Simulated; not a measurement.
# C2H4FNS: the cost of one run

Program: an electronic-structure code through its Python package. Level of theory: PBE0+D3(BJ)/def2-SVP. These are calculated values, not measurements.

## Step 1: The structure

Bond lengths: N1–C2 1.330 Å, C2–S3 1.652 Å, C2–C4 1.570 Å, C4–F5 1.413 Å, N1–H6 1.012 Å, N1–H7 1.030 Å, C4–H8 1.063 Å, C4–H9 1.064 Å. Angles: N1–C2–S3 120.8°, N1–C2–C4 117.6°, S3–C2–C4 121.6°, C2–N1–H6 123.3°, C2–N1–H7 119.3°, H6–N1–H7 116.5°, C2–C4–F5 107.1°, C2–C4–H8 110.4°, C2–C4–H9 106.9°, F5–C4–H8 109.1°, F5–C4–H9 110.1°, H8–C4–H9 113.0°.

No structure file is read: the coordinates are typed or built in the script.

## Step 2: The code

run_freq.py reads:

```python
import itertools

import dft as az
from ase.data import atomic_numbers, covalent_radii
import numpy as np


def main() -> None:
    molecule = (
        az.Crystal.molecule()
        .atom("N", (-1.2784, -0.2834, 0.2244))
        .atom("C", (-0.0884, 0.2179, 0.542))
        .atom("S", (0.1564, 0.9541, 2.0003))
        .atom("C", (1.0771, 0.0375, -0.4941))
        .atom("F", (0.5303, -0.6038, -1.6279))
        .atom("H", (-1.4944, -0.6688, -0.6857))
        .atom("H", (-2.0737, -0.1383, 0.8627))
        .atom("H", (1.8454, -0.5741, -0.0861))
        .atom("H", (1.4143, 1.0126, -0.7526))
    )

    base = (
        molecule.calculation()
        .basis(gaussian="def2-SVP")
        .functional("PBE0", dispersion="d3bj")
    )
    symbols = [site.symbol for site in molecule.cartesian_sites]
    start = np.array([site.position_ang for site in molecule.cartesian_sites], dtype=float)
    data = base.relax(force_tolerance=0.003, max_steps=100).run(threads=1).report
    end = np.array(data["positions_ang"])

    radius = [covalent_radii[atomic_numbers[s]] for s in symbols]
    span = lambda where, i, j: np.linalg.norm(where[i] - where[j])
    bonded = [(i, j) for i, j in itertools.combinations(range(len(symbols)), 2) if min(span(start, i, j), span(end, i, j)) < 1.2 * (radius[i] + radius[j])]
    print("pair        before    after (A)")
    for i, j in bonded:
        print(f"{symbols[i]}{i}-{symbols[j]}{j}".ljust(10), f"{span(start, i, j):8.4f} {span(end, i, j):8.4f}")

    minimum = az.Crystal.molecule()
    for symbol, place in zip(symbols, end):
        minimum = minimum.atom(symbol, place.tolist())
    vibrating = (
        minimum.calculation()
        .basis(gaussian="def2-SVP")
        .functional("PBE0", dispersion="d3bj")
        .phonons(temperatures=(200, 600, 100))
    )
    vib = vibrating.run(threads=1).report["vibrations"]
    sums = vib["harmonic_sums"]
    modes = [m["omega_inv_cm"] for m in sums["modes_at_gamma"] if m["rigid_motion"] == "no"]
    for number, w in enumerate(modes, start=1):
        print(f"mode {number:2d} {w:9.1f} 1/cm {w / 8065.544 * 1000:8.2f} meV")
    print("imaginary modes:", sum(w < 0 for w in modes), " zero-point energy:", round(sums["zero_point_energy_ev"], 4), "eV")
    print("T (K)   F_vib (eV)   S_vib (meV/K)   C_vib (meV/K)")
    for row in zip(sums["temperatures_k"], sums["vibrational_free_energy_ev"], vib["entropy_ev_per_k"], vib["heat_capacity_ev_per_k"]):
        print(f"{row[0]:6.1f} {row[1]:11.4f} {1000 * row[2]:13.4f} {1000 * row[3]:15.4f}")

    heavier = vibrating.phonons(masses={"H": 2.014102}).run(threads=1).report["vibrations"]["harmonic_sums"]
    print("deuterated (1/cm):", " ".join(f"{m['omega_inv_cm']:.0f}" for m in heavier["modes_at_gamma"] if m["rigid_motion"] == "no"))
    print("zero-point energy falls by", round(sums["zero_point_energy_ev"] - heavier["zero_point_energy_ev"], 4), "eV")


if __name__ == "__main__":
    main()
```

## Step 3: Launch

Run with:

```bash
> python run_freq.py
```

Q: Estimate wall time and peak memory on 1 thread of Arm Neoverse V1, shared host.

About 5.7 min, with a peak of 0.28 GiB.
